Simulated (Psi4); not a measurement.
**HF/3-21G run of BHF2 (SMILES FBF)**

What is the vertical singlet–triplet gap of BHF2 at HF/3-21G? 

The calculation is run with Psi4 1.11.

1 further run of the same task is left out (set aside as unsound or not needed).

### Step 1. The structure to begin with

The species is BHF2 (4 atoms), meant as a singlet with charge 0. SMILES: `FBF`. The shape is that of a PBE0-D4/def2-TZVP optimisation.

Bond lengths: F1–B2 1.313 Å, B2–F3 1.313 Å, B2–H4 1.191 Å. Angles: F1–B2–F3 118.1°, F1–B2–H4 121.0°, F3–B2–H4 121.0°.

### Step 2. A single-point energy at HF/3-21G

Contents of job.dat:

```
memory 1600 mb

molecule mol {
  0 1
  F
  B 1 1.313275
  F 2 1.313162 1 118.0734
  H 2 1.191291 3 120.9677 1 -179.99789
  symmetry c1
}

set globals {
  puream true
  e_convergence 1e-09
  d_convergence 1e-08
  scf_type pk
}

e_tot, wfn = energy("scf/3-21G", return_wfn=True)
oeprop(wfn, "WIBERG_LOWDIN_INDICES", "DIPOLE", "MAYER_INDICES", title="SCF")
print_variables()
```

Run with:

```
$ psi4 job.dat job.out -n 1
```

job.out:

```text
[...]
  Running in c1 symmetry.
[...]
  Nuclear repulsion =   61.888559216060209
[...]
  Multiplicity = 1
[...]
  Nalpha       = 12
  Nbeta        = 12
[...]
    Number of basis functions: 29
[...]
   @RHF iter   1:  -223.02017731662227   -8.42365e-01   1.10747e-02 ADIIS/DIIS
[...]
   @RHF iter  10:  -223.05975962295582   -5.40012e-13   3.28083e-09 DIIS
[...]
    Orbital Energies [Eh]
    ---------------------
    Doubly Occupied:
       1A    -26.197118     2A    -26.196749     3A     -7.703585
       4A     -1.647458     5A     -1.611281     6A     -0.809154
       7A     -0.744014     8A     -0.741795     9A     -0.707804
      10A     -0.644572    11A     -0.640152    12A     -0.552141
[...]
  @RHF Final Energy:  -223.05975962295582
   => Energetics <=
    Nuclear Repulsion Energy =             61.8885592160602087
    One-Electron Energy =                -433.5049954685834450
    Two-Electron Energy =                 148.5566766295673915
    Total Energy =                       -223.0597596229558235
[...]
 Multipole Moments:
 ------------------------------------------------------------------------------------
     Multipole            Electronic (a.u.)      Nuclear  (a.u.)        Total (a.u.)
 ------------------------------------------------------------------------------------
 L = 1.  Multiply by 2.5417464519 to convert [e a0] to [Debye]
 Dipole X            :         -0.0000533            0.0000367           -0.0000166
 Dipole Y            :         -0.8467718            1.2523726            0.4056008
 Dipole Z            :         -0.5077369            0.7513308            0.2435939
 Magnitude           :                                                    0.4731279
[...]
```

It took 1 s on 1 thread of Intel Xeon 6975P-C (Granite Rapids), shared host; peak memory 0.18 GiB.

### Step 3. The triplet

Contents of calc.in:

```
memory 1.6 GB

molecule m {
  0 3
  F
  B 1 R2
  F 2 R3 1 A3
  H 2 R4 3 A4 1 D4

  R2 = 1.313275
  R3 = 1.313162
  A3 = 118.0734
  R4 = 1.191291
  A4 = 120.9677
  D4 = -179.99789
  units angstrom
  symmetry c1
}

set globals {
  basis         3-21G
  reference     uhf
  puream        true
  e_convergence 1e-09
  d_convergence 1e-08
  scf_type      pk
  maxiter       100
}

energy_value, wavefunction = energy('hf', return_wfn=True)
oeprop(wavefunction, 'WIBERG_LOWDIN_INDICES', 'DIPOLE', 'LOWDIN_CHARGES', title='HF')
```

Run with:

```
$ psi4 calc.in calc.out -n 1
```

calc.out:

```text
[...]
  Running in c1 symmetry.
[...]
  Nuclear repulsion =   61.888559216060209
[...]
  Multiplicity = 3
[...]
  Nalpha       = 13
  Nbeta        = 11
[...]
    Number of basis functions: 29
[...]
   @UHF iter   1:  -222.68783733280063   -5.10025e-01   1.08958e-02 ADIIS/DIIS
[...]
   @UHF iter  14:  -222.73804373088842   -8.52651e-14   3.08925e-09 DIIS
[...]
   @S^2 Observed:                2.008250947E+00
[...]
    Orbital Energies [Eh]
    ---------------------
    Alpha Occupied:
       1A    -26.183124     2A    -26.182764     3A     -7.656595
       4A     -1.634690     5A     -1.601670     6A     -0.876915
       7A     -0.768512     8A     -0.734128     9A     -0.729987
      10A     -0.671544    11A     -0.645154    12A     -0.629898
      13A     -0.223498
    Alpha Virtual:
      14A      0.226139    15A      0.316108    16A      0.446119
      17A      0.534338    18A      0.552005    19A      0.846322
      20A      0.961820    21A      1.157892    22A      2.190403
      23A      2.323139    24A      2.330534    25A      2.361924
[...]
  @UHF Final Energy:  -222.73804373088842
   => Energetics <=
    Nuclear Repulsion Energy =             61.8885592160602087
    One-Electron Energy =                -433.6233721149631037
    Two-Electron Energy =                 148.9967691680144526
    Total Energy =                       -222.7380437308884211
  UHF NO Occupations:
  HONO-2 :   11  A 1.9982792
  HONO-1 :   12  A 1.0000000
[...]
 Multipole Moments:
 ------------------------------------------------------------------------------------
     Multipole            Electronic (a.u.)      Nuclear  (a.u.)        Total (a.u.)
 ------------------------------------------------------------------------------------
 L = 1.  Multiply by 2.5417464519 to convert [e a0] to [Debye]
 Dipole X            :          0.0000553            0.0000367            0.0000920
 Dipole Y            :         -0.0524613            1.2523726            1.1999113
 Dipole Z            :         -0.0313613            0.7513308            0.7199695
 Magnitude           :                                                    1.3993367
[...]
```

It took 1.2 s on 1 thread of Intel Xeon 6975P-C (Granite Rapids), shared host; peak memory 0.18 GiB.

### Step 4. Outcome

Level: HF/3-21G.

```
                                        quantity          value
                           singlet: total energy  -223.05976 Eh
                          singlet: dipole moment         1.20 D
                            singlet: HOMO energy      -15.02 eV
                            singlet: LUMO energy        4.04 eV
                          singlet: HOMO–LUMO gap       19.06 eV
                           triplet: total energy  -222.73804 Eh
                          triplet: dipole moment         3.56 D
     triplet: HOMO energy (highest over α and β)       -6.08 eV
      triplet: LUMO energy (lowest over α and β)       -4.25 eV
                                   triplet: ⟨S²⟩          2.008
vertical energy of the triplet above the singlet       8.754 eV
```

**Reading.** At this shape the triplet lies 8.75 eV (845 kJ/mol) above the singlet.
